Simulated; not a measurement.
System: 1T (CdI2-type) ZrTe₂. Method: r²SCAN (PAW).

Settings: plane-wave cutoff 560 eV, 18×18×8 k mesh (along the axes of the cell as run), Fermi–Dirac smearing 0.05 eV, scalar-relativistic PAW data made under PBE.

Energies at three volumes about the minimum:

| V (Å³/atom) | E − E_lowest (meV/atom) |
|---|---|
| 31.853 | 0.73 |
| 32.503 | 0.00 |
| 33.153 | 0.54 |

**Question.** Fit a parabola by hand: where is the minimum, and what is the bulk modulus?

**Answer.** Slopes: (0.00 − 0.73)/(32.503 − 31.853) = -1.123 and (0.54 − 0.00)/(33.153 − 32.503) = 0.831 meV/Å³. Curvature E″ = 2 × (0.831 − (-1.123))/(33.153 − 31.853) = 3.006 meV/Å⁶. From the middle of the first interval, the slope vanishes at V0 = 32.1780 − (-1.123)/3.006 = 32.552 Å³/atom. B = V0 E″ = 32.552 × 3.006 meV/Å³ × 0.1602 GPa per meV/Å³ = 15.7 GPa. The full Birch–Murnaghan fit to all volumes gives V0 = 32.522 Å³/atom and B0 = 15.3 GPa.

Shape and atoms are relaxed at each volume.

Note: the cell comes from a level without a dispersion term, which matters for the spacing of layers, chains or molecules; the relaxation could not lower the start's symmetry, so the cell can be a saddle point above a distorted one; the bulk modulus comes from volumes at which shape and atoms were relaxed; the cell has widely spaced layers and the level no dispersion term, so their spacing and the moduli can rest on weak binding.
